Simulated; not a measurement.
How the interlayer binding energy of 1T (CdI2-type) PtS₂ moves with the method

No measured value is used here.

```json
[
 {"level (code)": "LDA", "value (meV/Å²)": "22.1", "cell (Å³/atom)": "16.58"},
 {"level (code)": "PBE", "value (meV/Å²)": "…", "cell (Å³/atom)": "23.90"},
 {"level (code)": "PBE-D4", "value (meV/Å²)": "31.3", "cell (Å³/atom)": "17.36"},
 {"level (code)": "rVV10", "value (meV/Å²)": "30.0", "cell (Å³/atom)": "19.10"},
 {"level (code)": "r²SCAN", "value (meV/Å²)": "…", "cell (Å³/atom)": "20.39"},
 {"level (code)": "r²SCAN-D4", "value (meV/Å²)": "19.9", "cell (Å³/atom)": "18.93"},
 {"level (code)": "r²SCAN+rVV10", "value (meV/Å²)": "22.2", "cell (Å³/atom)": "18.67"}
]
```

Fill in the missing entries.


- PBE, value (meV/Å²): 0.6
- r²SCAN, value (meV/Å²): 4.5

Density-functional levels without +SOC have no spin–orbit coupling. LDA, PBE, r²SCAN: the cell comes from a level without a dispersion term, which matters for the spacing of layers, chains or molecules. Values are at the level's own relaxed cell. The program's density-functional and Hartree–Fock values are scalar-relativistic unless marked +SOC, with PAW data made under PBE.
